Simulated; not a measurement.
in.yaml

```yaml
crystal:
  periodic: [false, false, false]
  atoms:
    - {symbol: P, position_ang: [0.000000, 0.000000, 0.000000]}
    - {symbol: P, position_ang: [0.000000, 0.000000, 4.598000]}
basis:
  gaussian: {orbitals: 6-31G}
magnetization: {spin_polarized: true, initial_magnetization: 2}
correlation: {method: ccsdt_q, electrons: outside_noble_gas}
```

```sh
$ dft run in.yaml --threads 1 --pin off --events-out ev --progress --plain --max-ram 2393MiB
```

Output:

```
476 factors; integrals over basis functions are off by at most 4.7e-8 eV
mean field evaluation 1: about -18531.4514 eV, gradient 2.9e0 eV
mean field evaluation 2: about -18531.4519 eV, gradient 2.9e0 eV
mean field evaluation 4: about -18531.5943 eV, gradient 2.0e-1 eV
mean field evaluation 8: about -18531.5946 eV, gradient 1.4e-2 eV
mean field evaluation 16: about -18538.1336 eV, gradient 4.7e0 eV
mean field evaluation 32: about -18538.3895 eV, gradient 4.2e0 eV
mean field evaluation 64: about -18532.2298 eV, gradient 5.5e-4 eV
mean field evaluation 96: about -18538.6639 eV, gradient 9.2e-7 eV
mean field evaluation 128: about -18538.6620 eV, gradient 1.4e-2 eV
mean field evaluation 160: about -18539.9626 eV, gradient 8.9e-2 eV
...
cycle 290  -0.32054603 eV  change    5.2e-7 eV  update   5.8e-6
cycle 291  -0.32054622 eV  change   -2.0e-7 eV  update   1.0e-5
cycle 292  -0.32054706 eV  change   -8.4e-7 eV  update   1.3e-5
cycle 293  -0.32054778 eV  change   -7.2e-7 eV  update   6.4e-6
cycle 294  -0.32054840 eV  change   -6.2e-7 eV  update   4.6e-5
cycle 295  -0.32054813 eV  change    2.7e-7 eV  update   8.0e-6
cycle 296  -0.32054751 eV  change    6.1e-7 eV  update   8.4e-6
cycle 297  -0.32054695 eV  change    5.7e-7 eV  update   7.6e-6
cycle 298  -0.32054676 eV  change    1.8e-7 eV  update   9.6e-6
cycle 299  -0.32054662 eV  change    1.4e-7 eV  update   3.1e-6
Error: not converged in 300 cycles: update norm 3.506e-6, energy change 2.590e-7 eV, smallest ratio of the change in the update to the step in singles and doubles: 7.2e-4
```

The run gave no result to rely on (not converged).

Ran on 1 thread of Arm Neoverse V1, shared host: 37 s wall, 0.19 GiB peak host memory.
